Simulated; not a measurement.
System: fcc Sr. Method: PBE (PAW).

A relaxed, unreconstructed slab of the (310) face has 20 atoms, two equal faces of 57.646 Å² each and an energy of -70881.5344 eV. A bulk cell of 10 atoms with the same orientation and in-plane k mesh has -35442.2152 eV. Energies are extrapolated to zero smearing.

Numerical settings: plane-wave cutoff 500 eV, 10×6×1 k mesh (along the axes of the cell as run), Fermi–Dirac smearing 0.1 eV, scalar-relativistic PAW data made under PBE.

Worked out: γ = (E_slab − N E_bulk per atom)/2A = [-70881.5344 − 20 × (-35442.2152/10)]/(2 × 57.646) = 0.0251 eV/Å². With 16.022 J/m² per eV/Å² this is 0.40 J/m², or 1.45 eV per surface cell and face.

The program is a first-principles code.
